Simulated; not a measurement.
**GaS (P6₃/mmc, No. 194)**

These are PBE-D4 (PAW) values and carry that method's errors.

Cell: relaxed at this level.

| Quantity | Result |
|---|---|
| interlayer binding energy | 20.6 meV/Å² |
| layer repeat distance | 7.643 Å |
| gap between the layers | 3.026 Å |

Spin–orbit coupling is not included.

Cost on a shared machine: around 4 core-minutes (rough).

The program is a first-principles code.
